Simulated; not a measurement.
## Group exchange: CH4O + C4H9NO → CH5NO + C4H8O

Species: CH4O (methanol) `CO`, singlet; C4H9NO (isobutyramide) `CC(C)C(N)=O`, singlet; CH5NO `CON`, singlet; C4H8O (isobutyraldehyde) `CC(C)C=O`, singlet. The partners trade H for NH2: O–H and C–NH2 bonds give way to O–NH2 and C–H.

Shapes, held fixed at every level: PBE0-D4/def2-TZVP. Flexible molecules stand in one conformer, not always the lowest. Programs: an electronic-structure code. The zero-point and thermal change to 298 K, harmonic and unscaled (PBE0-D4/def2-TZVP), is -3.4 kJ/mol.

```json
{"level": "HF/def2-SVP", "kind": "Hartree–Fock", "ΔH(298 K) (kJ/mol)": "+246.9", "less CCSD(T)/CBS estimate": "+2.3"}
{"level": "SPW92/def2-TZVPP", "kind": "LDA", "ΔH(298 K) (kJ/mol)": "+255.9", "less CCSD(T)/CBS estimate": "+11.3"}
{"level": "B3LYP-D4/def2-TZVPP", "kind": "global hybrid", "ΔH(298 K) (kJ/mol)": "+241.0", "less CCSD(T)/CBS estimate": "-3.6"}
{"level": "r2SCAN0-D4/def2-TZVPP", "kind": "global hybrid", "ΔH(298 K) (kJ/mol)": "+255.6", "less CCSD(T)/CBS estimate": "+11.0"}
{"level": "wB97X-V/def2-TZVPP", "kind": "range-separated hybrid", "ΔH(298 K) (kJ/mol)": "+239.8", "less CCSD(T)/CBS estimate": "-4.8"}
{"level": "MP2/def2-TZVPP", "kind": "perturbation theory", "ΔH(298 K) (kJ/mol)": "+255.4", "less CCSD(T)/CBS estimate": "+10.8"}
{"level": "CCSD(T)/CBS estimate", "kind": "coupled cluster or CI", "ΔH(298 K) (kJ/mol)": "+244.6", "less CCSD(T)/CBS estimate": "0.0"}
```

The highest level, CCSD(T)/CBS estimate, gives ΔH(298 K) = +244.6 kJ/mol; the levels span +239.8 to +255.9. The column of differences is taken from that level and isn't an error. No measured value is set beside it here. The CBS estimate extrapolates MP2 from def2-TZVPP and def2-QZVPP and adds CCSD(T) − MP2 in the triple-zeta set, cores frozen.

Time and hardware: 28 of the runs behind this (inputs of 6 to 15 atoms) needed 0.55 s to 2.2 min of wall time each (median 3.1 s), on 2 to 4 threads of AMD EPYC 7R13 or Intel Xeon Platinum 8375C (where recorded), plus one NVIDIA H100 GPU for 8 of the runs. Some hosts and some GPUs were shared, so the times are rough. The program was a development build.
